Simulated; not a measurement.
Compare A (`OC1C=C1`) with its isomer B (`C=C1CO1`).

Gas-phase electronic energies from the program, PBE0-D4/def2-TZVP geometries. CBS: MP2 limit from def2 TZ/QZ plus the TZ coupled-cluster correction, frozen cores. DFT in def2-TZVPP. Each species was taken in one conformer, which may not be the lowest.

(1) Which is lower in electronic energy at CCSD(T)/CBS, and by how much? (Estimate.)

(2) Give E(B) − E(A) in kcal/mol with PBE-D4, LDA (SPW92), BLYP-D4, CCSD(T)/def2-SVP, ωB97M-V, CCSD/def2-TZVPP, PBE0-D4. (Best estimate.)

(3) Does the order hold for the free energy at 298.15 K (harmonic terms from PBE0-D4)? (Best estimate.)

Largest T1 diagnostic: 0.013.

Results:

(1) The calculation gave: B, by 10.4 kcal/mol.

(2) The calculation gave: PBE-D4 -14.2, LDA (SPW92) -12.5, BLYP-D4 -15.1, CCSD(T)/def2-SVP -11.7, ωB97M-V -11.6, CCSD/def2-TZVPP -11.3, PBE0-D4 -12.4. None reverses the order clearly.

(3) Computed: Yes: G(B) − G(A) = -9.4 kcal/mol, for one conformer each.

At CCSD(T), def2-SVP lies −1.3 kcal/mol from the extrapolated value and def2-TZVPP −1.4 kcal/mol. From r2SCAN to r2SCAN0 (25 % exact exchange), in def2-TZVPP and without D4, E(B) − E(A) moves by +1.9 kcal/mol.

Wall-clock times of runs on species here (8 atoms): BLYP-D4/def2-TZVPP single point (2 runs), 1.6 to 1.8 s each; PBE0-D4/def2-TZVP vibrational analysis (2 runs), 75 s to 1.7 min each. They ran on 2 threads of Arm Neoverse V1 or Intel Xeon Platinum 8375C. The hosts were shared with other jobs. The program was a development build.
